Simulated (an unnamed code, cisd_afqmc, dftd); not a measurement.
Barrier from CH4 (SMILES C) + H (doublet) to the saddle point below; geometries are wB97X-D3(BJ)/def2-SVP stationary points, and the saddle point found need not be the lowest.
```xyz
6

C      0.0000     0.0000     0.0000
H      0.6041     0.4509    -1.1055
H      0.5603     0.7291     0.6036
H     -0.9780     0.2723    -0.4233
H      0.4177    -1.0014    -0.1803
H     -0.6041    -0.4509     1.1055
```
Charge 0, spin multiplicity 2.

Wanted: barrier height (electronic, no zero-point energy), in kcal/mol. Open shells are spin-unrestricted; no spin-orbit coupling. Correlated methods leave the cores frozen. Rows without X2C or -DK are non-relativistic. AFQMC is phaseless with a CISD trial state; ± is one standard error, without the phaseless bias. Outlying blocks are dropped, and bars are widened where a walk drifts. Over all cases where full CI ran beside it in this data, AFQMC minus full CI had a median of +0.1 mEh and passed +0.4 mEh in a tenth of the cases. CBS(X,Y): correlation extrapolated as X^-3, Hartree-Fock from the larger set (Q,5: extrapolated as (X+1)exp(-9√X)). A bracket is a step between two methods taken in the basis named. The functionals are non-relativistic, so their misses hold any scalar relativity. 'core' is core correlation in cc-pwCVTZ, 'X2C' scalar relativity in cc-pVTZ-DK, both at CCSD(T). For partners of very few electrons the exact lower level stands in for a higher one. The UHF reference of CH5 (saddle point or complex, doublet) is spin-contaminated (<S^2> up to 0.06 over the pure value in the sets run).

```csv
level,program,barrier height (kcal/mol)
r2SCAN-D3(BJ)/def2-TZVPD,unnamed code + dftd3,28.9
B3LYP/def2-TZVPD,unnamed code,32.8
MP2/cc-pVTZ,unnamed code,42.6
CCSD/cc-pVTZ,unnamed code,39.4
CCSD/cc-pV5Z,unnamed code,38.8
CCSD(T)/cc-pVTZ,unnamed code,38.2
"CCSD(T)/CBS(cc-pVTZ,cc-pVQZ) + core + X2C",unnamed code,37.3
AFQMC/CISD/cc-pVDZ,cisd_afqmc,39.4 ± 0.1
"CCSD(T)/CBS(cc-pVTZ,cc-pVQZ) + [AFQMC/CISD - CCSD(T)]/cc-pVTZ + core + X2C",unnamed code + cisd_afqmc,37.1 ± 0.3
"CCSD(T)/CBS(cc-pVQZ,cc-pV5Z) + [AFQMC/CISD - CCSD(T)]/cc-pVTZ",unnamed code + cisd_afqmc,37.0 ± 0.3
```

The unnamed code is a first-principles code.
